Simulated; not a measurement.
C$_{3}$H$_{7}$FN$_{2}$, SMILES `C=NC(C)(N)F` at its PBE0-D4/def2-TZVP geometry, where that method's forces vanish. The species carries charge 0 and has multiplicity 1.

```xyz
13

C    -0.3070   -0.0178    2.0329
N    -0.6976   -0.1437    0.8424
C     0.1797    0.2032   -0.2486
C     0.4375   -1.0220   -1.0940
N    -0.3644    1.2691   -1.0336
F     1.4075    0.6595    0.2258
H     0.6910    0.3303    2.3085
H    -1.0005   -0.2688    2.8347
H     1.0684   -0.7453   -1.9384
H    -0.5049   -1.4338   -1.4560
H     0.9401   -1.7805   -0.4940
H    -1.1657    0.9345   -1.5532
H    -0.6841    2.0153   -0.4265
```

What forces (eV/Å) does ωB97M-V/def2-TZVPP give on these atoms? (An estimate is asked.)

The program gave:
```
C1   0.055  0.013  0.152
N2  -0.161 -0.049  0.160
C3  -0.008 -0.086 -0.132
C4   0.050 -0.118 -0.096
N5  -0.087  0.137 -0.094
F6   0.166  0.055  0.088
H7  -0.091 -0.029 -0.049
H8   0.064  0.015 -0.084
H9  -0.046 -0.020  0.065
H10  0.061  0.037  0.029
H11 -0.033  0.054 -0.032
H12  0.023  0.019  0.021
H13  0.007 -0.028 -0.026
```

Wall times of runs on this molecule (13 atoms): PBE0-D4/def2-TZVPP single point, 3.8 s; wB97M-V/def2-TZVPP single point, 14 s; PBE0-D4/def2-TZVP relaxation, 66 s. They ran on 4 threads of Arm Neoverse V1. The hosts were shared, so the times are rough. The program was a development build.
